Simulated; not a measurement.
Input file:

```yaml
crystal:
  periodic: [false, false, false]
  atoms:
    - {symbol: Al, position_ang: [0.000000, 0.000000, 0.526733]}
    - {symbol: Ga, position_ang: [0.000000, 0.000000, -2.675267]}
    - {symbol: H, position_ang: [0.000000, 0.000000, 2.148533]}
basis:
  gaussian: {orbitals: cc-pVDZ}
magnetization: {spin_polarized: true, initial_magnetization: 1}
correlation: {method: ccsd_t, electrons: outside_noble_gas}
output: {forces: true}
```

```sh
$ dft run in.yaml --threads 1 --pin off --events-out ev --progress --plain --max-ram 4096MiB --backend cpu
```

Output:

```
548 factors; integrals over basis functions are off by at most 1.0e-3 eV
mean field evaluation 1: about -58929.6043 eV, gradient 5.9e0 eV
mean field evaluation 2: about -58929.6054 eV, gradient 5.9e0 eV
mean field evaluation 4: about -58930.3384 eV, gradient 8.3e-1 eV
mean field evaluation 8: about -58930.4246 eV, gradient 1.3e-1 eV
mean field evaluation 16: about -58930.4152 eV, gradient 3.2e-1 eV
mean field evaluation 32: about -58930.3375 eV, gradient 8.3e-1 eV
mean field evaluation 64: about -58930.4261 eV, gradient 1.1e-6 eV
mean field evaluation 96: about -58930.4200 eV, gradient 1.5e-1 eV
mean field evaluation 128: about -58929.3608 eV, gradient 8.6e-1 eV
mean field evaluation 160: about -58930.4258 eV, gradient 2.5e-2 eV
...
mean field evaluation 864: about -58928.0584 eV, gradient 3.4e-2 eV
mean field evaluation 896: about -58929.0801 eV, gradient 6.2e-1 eV
mean field evaluation 928: about -58928.9288 eV, gradient 2.3e-3 eV
mean field evaluation 960: about -58928.4558 eV, gradient 1.0e-3 eV
mean field evaluation 992: about -58928.1388 eV, gradient 3.2e0 eV
mean field evaluation 1024: about -58927.2195 eV, gradient 2.1e0 eV
mean field evaluation 1056: about -58928.9275 eV, gradient 1.4e-2 eV
mean field -58930.42627222 eV, -2165.6532210266 hartree, gradient 5.9e-8 eV, S^2 0.782011; 23 other end points of the search recorded, 0 dependent functions left out
determinant -58930.42627222 eV, -2165.6532210266 hartree, with singles and doubles -58933.81149298 eV, -2165.7776255948 hartree
determinant -58929.22928315 eV, -2165.6092324896 hartree, with singles and doubles -58932.67594801 eV, -2165.7358950869 hartree
determinant -58929.10286345 eV, -2165.6045866514 hartree, with singles and doubles -58931.88889163 eV, -2165.7069712985 hartree
determinant -58928.92884397 eV, -2165.5981915532 hartree, with singles and doubles -58931.67402670 eV, -2165.6990751580 hartree
determinant -58928.58023633 eV, -2165.5853804587 hartree, with singles and doubles -58931.76843087 eV, -2165.7025444473 hartree
determinant -58928.45581994 eV, -2165.5808082408 hartree, with singles and doubles -58931.66180679 eV, -2165.6986260845 hartree
determinant -58928.41448720 eV, -2165.5792892907 hartree, with singles and doubles -58931.46783479 eV, -2165.6914977450 hartree
determinant -58928.35794111 eV, -2165.5772112602 hartree, with singles and doubles -58931.84189512 eV, -2165.7052442084 hartree
determinant -58928.17379125 eV, -2165.5704438778 hartree, with singles and doubles -58931.66642007 eV, -2165.6987956196 hartree
determinant -58928.05794421 eV, -2165.5661865776 hartree, with singles and doubles -58931.02123861 eV, -2165.6750856382 hartree
determinant -58927.78286434 eV, -2165.5560775786 hartree, with singles and doubles -58931.56654042 eV, -2165.6951251101 hartree
determinant -58927.46550310 eV, -2165.5444147684 hartree, with singles and doubles -58930.59800883 eV, -2165.6595322303 hartree
determinant -58930.42609402 eV, -2165.6532144777 hartree, with singles and doubles -58933.81206274 eV, -2165.7776465332 hartree
determinant -58930.42627222 eV, -2165.6532210266 hartree, with singles and doubles -58933.81207558 eV, -2165.7776470051 hartree
determinant -58930.42609402 eV, -2165.6532144777 hartree, with singles and doubles -58933.81247210 eV, -2165.7776615770 hartree
19 core orbitals not correlated: weight in the atoms' cores, before any rotation towards them, 1.000 or more for the frozen orbitals, at most 0.000 for the correlated occupied ones
reference -58930.42609402 eV, -2165.6532144777 hartree; 4, 3 occupied and 27, 28 virtual orbitals, 548 factors
second order -2.43809956 eV of doubles, -0.00000000 eV of singles
cycle   1  -3.38637862 eV  change   -5.3e-7 eV  update   2.4e-6
cycle   2  -3.38637882 eV  change   -2.0e-7 eV  update   1.7e-6
cycle   3  -3.38637902 eV  change   -2.0e-7 eV  update   7.4e-7
perturbative correction -0.10870114 eV, -0.0039946931 hartree
the calculation of the forces begins
Total energy: -58933.92117418 eV, -2165.7816563045 hartree
Atom 0 at     0.000000     0.000000     0.526733 Å, force     0.000000    -0.000000    -0.917128 eV/Å
Atom 1 at     0.000000     0.000000    -2.675267 Å, force    -0.000000    -0.000000     0.750034 eV/Å
Atom 2 at     0.000000     0.000000     2.148533 Å, force    -0.000000     0.000000     0.167094 eV/Å
Dipole moment:    -0.000000    -0.000000    -0.091245 e Å
```

Forces (eV/Å):
```
Al   0.000  0.000 -0.917
Ga   0.000  0.000  0.750
H    0.000  0.000  0.167
```

The T1 diagnostic is 0.048.

Ran on 1 thread of AMD EPYC 7R13, shared host: 18 s wall, 0.17 GiB peak host memory.
